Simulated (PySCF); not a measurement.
# Static response to an electric field

Species: methanesulfonyl chloride, CH₃ClO₂S.
Numbering: `[CH3:1][S:2](=[O:3])(=[O:4])[Cl:5]` (hydrogens: H6, H7, H8 on C1)

Geometry (GFN2-xTB, normal-mode sample at 600 K, Å), atoms numbered from 1 in this order:
```xyz
8
CH3ClO2S angstrom
C     -0.926    0.208    0.029
S      0.783   -0.440   -0.044
O      1.156   -0.782   -1.358
O      1.046   -1.168    1.134
Cl     1.715    1.462    0.207
H     -0.864    0.905    0.976
H     -1.125    0.737   -1.003
H     -1.695   -0.597    0.160
```

Level: PBE0/def2-SVPD (PySCF), static field, nuclei fixed, core orbitals frozen in the response. The polarisability tensor in these axes (au):

```
x   58.72  5.76  0.66
y    5.76 61.10  1.09
z    0.66  1.09 51.59
```

Give the principal values, the mean and the anisotropy Δα = √{½[(α1 − α2)² + (α2 − α3)² + (α1 − α3)²]}.

Principal values 51.47, 54.04 and 65.90 au; mean 57.14 au = 8.47 Å³ = 9.42 × 10⁻⁴⁰ C²·m²/J; Δα = 13.34 au (23 % of the mean).

What is the dipole moment, and where does it point?

(-3.62, 0.84, 0.07) D, 3.72 D in size, pointing from the negative to the positive side. Measured along this direction, the outermost atoms are Cl5, O3 and O4 at the negative end and H8 at the positive end.

Find the Langevin capture rate constant for H3O+ (19.018 u) meeting this molecule (113.954 u), k = 2.342 × 10⁻⁹ cm³/s × √(α in Å³ / reduced mass in u).

The reduced mass is 16.30 u, so k = 1.69 × 10⁻⁹ cm³/s. The formula leaves out the permanent dipole, which adds to the capture rate.

Give the principal axes and the span of the nuclei along them.

Largest value along (0.63, 0.77, 0.09), where the nuclei span 3.74 Å; middle along (0.78, -0.62, -0.07), 2.78 Å; least along (0.00, -0.11, 0.99), 2.52 Å. The response follows the extents in order.

In a dilute gas of rigid molecules at 250 K, how does the orientational term μ²/3kT compare with the electronic polarisability?

In Gaussian units μ²/3kT = 133.55 Å³ against 8.47 Å³, a ratio of 15.77; the Debye molar polarisation (4π/3)N_A(α + μ²/3kT) is 358.2 cm³/mol, leaving out the vibrational part.

This is a thermally displaced structure (GFN2-xTB, normal-mode sample at 600 K), isolated molecule.

The run behind these numbers computed excited states as well. Rough CPU time on one thread of a shared machine: about 28 s.

Timing: the TDDFT PBE0/def2-SVPD run behind this (8 atoms in its input) took 28 s of wall time on one thread (processor not recorded).
